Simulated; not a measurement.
Diatomic OH, multiplicity 2 (the spin of the measured ground state).

D_e counts from the fitted minimum to each atom's lowest state at the same level, without counterpoise.

Cores are frozen in the correlated methods.

Programs: an electronic-structure code (Gaussian orbitals).

PBE/def2-TZVPP gives 4.738 eV for the bond energy D_e.

### Question
Predict the shift from PBE, with its sign, for: r2SCAN/def2-TZVPP, PBE0/def2-TZVPP, wB97M-V/def2-TZVPP, B2PLYP/def2-TZVPP, CCSD(T)/def2-QZVPP.

### Answer
r2SCAN/def2-TZVPP -0.056; PBE0/def2-TZVPP -0.179; wB97M-V/def2-TZVPP -0.096; B2PLYP/def2-TZVPP -0.154; CCSD(T)/def2-QZVPP -0.151 eV. 0 of 5 lie above PBE; the widest gap is to PBE0/def2-TZVPP. Against measured D0 [from 0 K enthalpies of formation in NIST CCCBDB] plus the zero-point energy at CCSD(T)/CBS(aug-cc-pVTZ, aug-cc-pVQZ); spin–orbit terms not removed, 4.642 eV, PBE is off by 0.096 eV.

The program is a code for electronic structure.
